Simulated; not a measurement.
Results of PBEsol (PAW) for rock-salt YN.

Run with plane-wave cutoff 500 eV, 14×14×14 k mesh, Fermi–Dirac smearing 0.05 eV, scalar-relativistic PAW data made under PBE.

Cell (relaxed at this level):

```cif
data_NY
_chemical_formula_sum 'Y1 N1'
_space_group_name_H-M_alt 'P 1'
_space_group_IT_number 1
_cell_length_a 3.43380
_cell_length_b 3.43380
_cell_length_c 3.43380
_cell_angle_alpha 60.000
_cell_angle_beta 60.000
_cell_angle_gamma 60.000
loop_
_space_group_symop_operation_xyz
  'x, y, z'
loop_
_atom_site_label
_atom_site_type_symbol
_atom_site_fract_x
_atom_site_fract_y
_atom_site_fract_z
_atom_site_occupancy
Y1 Y 0.00000 0.00000 0.00000 1
N1 N 0.50000 0.50000 0.50000 1
```

Question: Predict the band gap.

Answer: 
- band gap = 0.08 eV (under three smearing widths, so not firm)

Spin–orbit coupling is not included.

Computed values are for the static lattice.

It cost very roughly 9 core-seconds of CPU time.

The program is a code for electronic structure.
